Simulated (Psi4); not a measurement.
CH$_{5}$Si (SMILES C[SiH2-]), charge -1, singlet (typed; the unrestricted solution is spin-contaminated), at the geometry of the source list (a gas-phase anion, which may not be bound at this level), with bond 4-1 at 3.0 times its length; Psi4 1.11 with HF/6-31G**.

Input for Psi4:
```
memory 2 GB

molecule mol {
-1 1
C     0.000000    0.198748   -0.787253
Si    0.000000    0.198748    1.092916
H     0.000000   -0.821014   -1.179150
H    -2.649420    1.728391   -1.962944
H     0.883140    0.708629   -1.179150
H    -1.204844   -0.496869    1.615895
H     1.204844   -0.496869    1.615895
}

set {
  basis 6-31g**
  reference uhf
  stability_analysis follow
  scf_type pk
}

energy('scf')
print_variables()
```

It wrote (shortened):

```
   => Loading Basis Set <=

    Name: 6-31G**
    Role: ORBITAL
    Keyword: BASIS

         ---------------------------------------------------------
                                   SCF
               by Justin Turney, Rob Parrish, Andy Simmonett
                          and Daniel G. A. Smith
                              UHF Reference
         ---------------------------------------------------------

  ==> Geometry <==

    Molecular point group: c1
    Full point group: C1

    Geometry (in Angstrom), charge = -1, multiplicity = 1:

       Center              X                  Y                   Z               Mass
    ------------   -----------------  -----------------  -----------------  -----------------
         C            0.039543698989     0.008316561899    -1.232236841836    12.000000000000
         SI           0.039543698989     0.008316561899     0.647932158164    27.976926534650
         H            0.039543698989    -1.011445438101    -1.624133841836     1.007825032230
         H           -2.609876301011     1.537959561899    -2.407927841836     1.007825032230
         H            0.922683698989     0.518197561899    -1.624133841836     1.007825032230
         H           -1.165300301011    -0.687300438101     1.170911158164     1.007825032230
         H            1.244387698989    -0.687300438101     1.170911158164     1.007825032230

  Running in c1 symmetry.

  Rotational constants: A =      1.20377  B =      0.35070  C =      0.29879 [cm^-1]
  Rotational constants: A =  36088.21200  B =  10513.63822  C =   8957.46089 [MHz]
  Nuclear repulsion =   52.016402759855609

  Charge       = -1
  Multiplicity = 1
  Electrons    = 26
  Nalpha       = 13
  Nbeta        = 13

  ==> Algorithm <==

  SCF Algorithm Type is PK.
  DIIS enabled.
  MOM disabled.
  Fractional occupation disabled.
  Guess Type is SAD.
  Energy threshold   = 1.00e-06
  Density threshold  = 1.00e-06
  Integral threshold = 1.00e-12

  ==> Primary Basis <==

  Basis Set: 6-31G**
    Blend: 6-31G**
    Number of shells: 29
    Number of basis functions: 59
    Number of Cartesian functions: 59
    Spherical Harmonics?: false
    Max angular momentum: 2

  ==> Integral Setup <==

  Using in-core PK algorithm.
   Calculation information:
      Number of atoms:                   7
      Number of AO shells:              29
      Number of primitives:             67
      Number of atomic orbitals:        59
      Number of basis functions:        59

[...]
    Wavefunction unstable!
    Rotating orbitals by 0.5 * pi / 2 radians along unstable eigenvector.
    Wavefunction stable under totally symmetric rotations.
[...]
    Lowest totally symmetric eigenvalue: 0.053516
    Lowest UHF->UHF stability eigenvalues:
       A 0.053516

    Stability analysis over.

  ==> Post-Iterations <==

   @Spin Contamination Metric:   1.009998720E+00
   @S^2 Expected:                0.000000000E+00
   @S^2 Observed:                1.009998720E+00
   @S   Expected:                0.000000000E+00
   @S   Observed:                0.000000000E+00

    Orbital Energies [Eh]
    ---------------------

    Alpha Occupied:

[...]
      13A     -0.007740

    Alpha Virtual:

[...]
      59A      4.869011

    Beta Occupied:

[...]
      13A     -0.000092

    Beta Virtual:

[...]
      59A      4.902880

    Final Occupation by Irrep:
              A
    DOCC [    13 ]
    SOCC [     0 ]
    NA   [    13 ]
    NB   [    13 ]

  @UHF Final Energy:  -329.48779313546498

   => Energetics <=

    Nuclear Repulsion Energy =             52.0164027598556089
    One-Electron Energy =                -563.9736752213740374
    Two-Electron Energy =                 182.4694793260534311
    Total Energy =                       -329.4877931354649832

  UHF NO Occupations:
  HONO-2 :   11  A 1.9981823
  HONO-1 :   12  A 1.9941806
  HONO-0 :   13  A 1.0978017
  LUNO+0 :   14  A 0.9021983
  LUNO+1 :   15  A 0.0058194
  LUNO+2 :   16  A 0.0018177
  LUNO+3 :   17  A 0.0011722

Computation Completed

Properties will be evaluated at   0.000000,   0.000000,   0.000000 [a0]

Properties computed using the SCF density matrix

 Multipole Moments:

 ------------------------------------------------------------------------------------
     Multipole            Electronic (a.u.)      Nuclear  (a.u.)        Total (a.u.)
 ------------------------------------------------------------------------------------

 L = 1.  Multiply by 2.5417464519 to convert [e a0] to [Debye]
 Dipole X            :          1.6101392           -1.4696164            0.1405227
 Dipole Y            :         -0.3435897           -0.3090797           -0.6526694
 Dipole Z            :          1.8178792           -3.0929980           -1.2751188
 Magnitude           :                                                    1.4393235

 ------------------------------------------------------------------------------------

  Variable Map:
  ----------------------------------------------------------------------------
[...]
  Array Variable Map:
  ----------------------------------------------------------------------------
[...]
[...]
```
